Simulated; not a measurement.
Input file:

```yaml
crystal:
  periodic: [false, false, false]
  atoms:
    - {symbol: Ti, position_ang: [0.000000, 0.000000, 0.000000]}
    - {symbol: N, position_ang: [0.000000, 0.000000, 1.729000]}
basis:
  gaussian: {orbitals: def2-SVP}
total_charge: 1
magnetization: {spin_polarized: true, initial_magnetization: 2}
correlation: {method: ccsdt_q, electrons: outside_noble_gas}
```

```sh
$ dft run in.yaml --threads 1 --pin off --events-out ev --progress --plain --max-ram 2816MiB --backend cpu
```

The program prints:

```
859 factors; integrals over basis functions are off by at most 1.8e-7 eV
mean field evaluation 1: about -24532.9255 eV, gradient 5.4e1 eV
mean field evaluation 2: about -24533.0201 eV, gradient 5.4e1 eV
mean field evaluation 4: about -24551.1486 eV, gradient 1.1e1 eV
mean field evaluation 8: about -24552.1707 eV, gradient 2.6e0 eV
mean field evaluation 16: about -24553.9842 eV, gradient 3.3e-1 eV
mean field evaluation 32: about -24530.8441 eV, gradient 9.3e1 eV
mean field evaluation 64: about -24553.3405 eV, gradient 3.1e-5 eV
mean field evaluation 96: about -24554.3925 eV, gradient 9.5e-1 eV
mean field evaluation 128: about -24551.0180 eV, gradient 2.4e-3 eV
mean field evaluation 160: about -24554.7310 eV, gradient 5.1e-1 eV
...
mean field -24554.73799078 eV, -902.3699773620 hartree, gradient 2.2e-6 eV, S^2 2.803418; 89 other end points of the search recorded, 0 dependent functions left out
determinant -24554.73799078 eV, -902.3699773620 hartree, with singles and doubles -24560.48761888 eV, -902.5812722975 hartree
determinant -24554.72557086 eV, -902.3695209382 hartree, with singles and doubles -24560.48908283 eV, -902.5813260966 hartree
determinant -24554.67139540 eV, -902.3675300270 hartree, with singles and doubles -24560.42864294 eV, -902.5791049718 hartree
determinant -24554.54303872 eV, -902.3628130061 hartree, with singles and doubles -24560.49306358 eV, -902.5814723865 hartree
determinant -24554.48732323 eV, -902.3607654994 hartree, with singles and doubles -24560.26899774 eV, -902.5732381185 hartree
determinant -24554.45864944 eV, -902.3597117571 hartree, with singles and doubles -24560.28998630 eV, -902.5740094341 hartree
determinant -24554.45632547 eV, -902.3596263528 hartree, with singles and doubles -24560.29917776 eV, -902.5743472139 hartree
determinant -24554.38595445 eV, -902.3570402655 hartree, with singles and doubles -24560.27201272 eV, -902.5733489172 hartree
determinant -24554.34506604 eV, -902.3555376442 hartree, with singles and doubles -24560.27311036 eV, -902.5733892548 hartree
determinant -24554.05475339 eV, -902.3448688509 hartree, with singles and doubles -24560.26578162 eV, -902.5731199286 hartree
determinant -24554.04641149 eV, -902.3445622920 hartree, with singles and doubles -24560.27374254 eV, -902.5734124870 hartree
determinant -24553.98515385 eV, -902.3423111150 hartree, with singles and doubles -24559.29272571 eV, -902.5373607832 hartree
determinant -24553.94722877 eV, -902.3409173942 hartree, with singles and doubles -24559.39483748 eV, -902.5411133216 hartree
determinant -24553.85230893 eV, -902.3374291544 hartree, with singles and doubles -24560.44086763 eV, -902.5795542207 hartree
determinant -24553.78626038 eV, -902.3350019150 hartree, with singles and doubles -24560.28946567 eV, -902.5739903012 hartree
determinant -24553.77218880 eV, -902.3344847938 hartree, with singles and doubles -24558.08029287 eV, -902.4928046982 hartree
determinant -24553.72193925 eV, -902.3326381570 hartree, with singles and doubles -24557.96658016 eV, -902.4886258333 hartree
determinant -24553.70511707 eV, -902.3320199534 hartree, with singles and doubles -24558.03687211 eV, -902.4912090147 hartree
determinant -24553.61903709 eV, -902.3288565723 hartree, with singles and doubles -24557.85387425 eV, -902.4844839676 hartree
determinant -24553.61401732 eV, -902.3286720993 hartree, with singles and doubles -24558.83125975 eV, -902.5204022221 hartree
...
determinant -24553.20047065 eV, -902.3134745395 hartree, with singles and doubles -24557.56920888 eV, -902.4740227082 hartree
determinant -24553.15996984 eV, -902.3119861619 hartree, with singles and doubles -24557.34612510 eV, -902.4658245304 hartree
determinant -24553.15371063 eV, -902.3117561404 hartree, with singles and doubles -24557.37502302 eV, -902.4668865094 hartree
determinant -24553.14644434 eV, -902.3114891089 hartree, with singles and doubles -24557.54707539 eV, -902.4732093173 hartree
determinant -24553.06606847 eV, -902.3085353503 hartree, with singles and doubles -24557.27851569 eV, -902.4633399305 hartree
determinant -24553.02761740 eV, -902.3071222998 hartree, with singles and doubles -24557.17553174 eV, -902.4595553399 hartree
determinant -24552.96841576 eV, -902.3049466795 hartree, with singles and doubles -24557.45223051 eV, -902.4697238322 hartree
determinant -24552.93095402 eV, -902.3035699858 hartree, with singles and doubles -24557.49857448 eV, -902.4714269419 hartree
determinant -24552.87425097 eV, -902.3014861871 hartree, with singles and doubles -24557.34845222 eV, -902.4659100505 hartree
determinant -24552.83673794 eV, -902.3001076087 hartree, with singles and doubles -24557.37906020 eV, -902.4670348728 hartree
determinant -24552.76990797 eV, -902.2976516529 hartree, with singles and doubles -24557.29995439 eV, -902.4641277880 hartree
determinant -24552.60231096 eV, -902.2914925762 hartree, with singles and doubles -24559.25926570 eV, -902.5361311507 hartree
determinant -24552.40641124 eV, -902.2842933941 hartree, with singles and doubles -24558.82779563 eV, -902.5202749180 hartree
determinant -24552.10959226 eV, -902.2733854981 hartree, with singles and doubles -24559.17575210 eV, -902.5330620825 hartree
determinant -24551.91224379 eV, -902.2661330753 hartree, with singles and doubles -24556.11531948 eV, -902.4205932582 hartree
determinant -24551.81129896 eV, -902.2624234215 hartree, with singles and doubles -24558.75392103 eV, -902.5175600767 hartree
determinant -24551.59711296 eV, -902.2545522310 hartree, with singles and doubles -24556.58091482 eV, -902.4377035713 hartree
determinant -24551.53534663 eV, -902.2522823605 hartree, with singles and doubles -24556.50595060 eV, -902.4349486868 hartree
determinant -24551.45571157 eV, -902.2493558257 hartree, with singles and doubles -24555.71237304 eV, -902.4057852496 hartree
determinant -24554.73799078 eV, -902.3699773620 hartree, with singles and doubles -24560.61270448 eV, -902.5858691083 hartree
determinant -24554.72557086 eV, -902.3695209382 hartree, with singles and doubles -24560.60931979 eV, -902.5857447232 hartree
determinant -24554.67139540 eV, -902.3675300270 hartree, with singles and doubles -24560.57155283 eV, -902.5843568130 hartree
determinant -24554.54303872 eV, -902.3628130061 hartree, with singles and doubles -24560.56935070 eV, -902.5842758864 hartree
determinant -24554.48732323 eV, -902.3607654994 hartree, with singles and doubles -24560.38760143 eV, -902.5775967239 hartree
determinant -24554.45864944 eV, -902.3597117571 hartree, with singles and doubles -24560.41210541 eV, -902.5784972284 hartree
determinant -24554.45632547 eV, -902.3596263528 hartree, with singles and doubles -24560.41731678 eV, -902.5786887429 hartree
determinant -24554.38595445 eV, -902.3570402655 hartree, with singles and doubles -24560.40773122 eV, -902.5783364800 hartree
determinant -24554.34506604 eV, -902.3555376442 hartree, with singles and doubles -24560.39830093 eV, -902.5779899234 hartree
determinant -24554.05475339 eV, -902.3448688509 hartree, with singles and doubles -24560.32404631 eV, -902.5752611163 hartree
determinant -24554.04641149 eV, -902.3445622920 hartree, with singles and doubles -24560.32765349 eV, -902.5753936776 hartree
determinant -24553.85230893 eV, -902.3374291544 hartree, with singles and doubles -24560.44769499 eV, -902.5798051215 hartree
determinant -24553.78626038 eV, -902.3350019150 hartree, with singles and doubles -24560.29835925 eV, -902.5743171342 hartree
10 core orbitals not correlated: weight in the atoms' cores, before any rotation towards them, 0.987 or more for the frozen orbitals, at most 0.010 for the correlated occupied ones
reference -24554.73799078 eV, -902.3699773620 hartree; 5, 3 occupied and 30, 32 virtual orbitals, 859 factors
second order -4.08258279 eV of doubles, -0.00000000 eV of singles
...
cycle  36  -6.54669916 eV  change    3.7e-7 eV  update   1.1e-6
cycle  37  -6.54669856 eV  change    6.0e-7 eV  update   8.0e-7
cycle  38  -6.54669833 eV  change    2.4e-7 eV  update   6.0e-7
cycle  39  -6.54669803 eV  change    3.0e-7 eV  update   4.2e-7
cycle  40  -6.54669823 eV  change   -2.0e-7 eV  update   3.2e-7
cycle  41  -6.54669859 eV  change   -3.6e-7 eV  update   2.6e-7
cycle  42  -6.54669904 eV  change   -4.6e-7 eV  update   2.1e-7
cycle  43  -6.54669929 eV  change   -2.5e-7 eV  update   1.6e-7
cycle  44  -6.54669952 eV  change   -2.3e-7 eV  update   1.4e-7
cycle  45  -6.54669968 eV  change   -1.5e-7 eV  update   1.0e-7
perturbative correction -0.15043364 eV, -0.0055283341 hartree
WARN: the results are in doubt because among natural orbitals full CI differs from the method by +0.096 eV
Total energy: -24561.43512409 eV, -902.6160924718 hartree
In doubt: among natural orbitals full CI differs from the method by +0.096 eV
```

The determinant's ⟨S²⟩ is 2.80 against 2.00 for a pure state. The T1 diagnostic is 0.184.

Ran on 1 thread of AMD EPYC 7R13, shared host: 99 s wall, 0.24 GiB peak host memory.
